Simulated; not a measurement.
Candidate structures and what became of them. Hydrogen cyanide, drawn as C#N. Multiplicity 1 throughout.

Atoms are numbered as in this geometry, which each start damages in one way:

```xyz
3

C     -0.0259    -0.0011     0.0003
N      1.1112     0.0141     0.0090
H     -1.0853    -0.0129    -0.0093
```
Charge 0, spin multiplicity 1.

Level of theory: frozen-core CCSD(T)/def2-TZVP, restricted.

|  | start | first stationary point | final structure | point group | ΔE (kcal/mol) |
|---|---|---|---|---|---|
| A | all coordinates scaled by 1.25 | minimum | same bonds | C∞v | 0.0 |
| B | bond C1-N2 stretched by 1.4 A | minimum | same bonds | C∞v | 0.0 |
| C | bond C1-H3 stretched by 1.4 A | minimum | same bonds | C∞v | 0.0 |
| D | all coordinates scaled by 0.88 | minimum | same bonds | C∞v | 0.0 |
| E | positions of C1 and N2 exchanged | minimum | lost C–H; formed N–H (bonds: 1 C–N, 1 H–N) | C∞v | 15.5 |

ΔE is the electronic energy of the final structure above the lowest one found. Bonds are judged by distance (1.2 times the sum of covalent radii, 1.32 for bridging hydrogen, 1.5 where pieces are held stiffly; atoms across a flat four-ring of two O, N, S or halogen bridges, and doubly bridged s-block atoms, are not joined). These are local relaxations, not a global search.
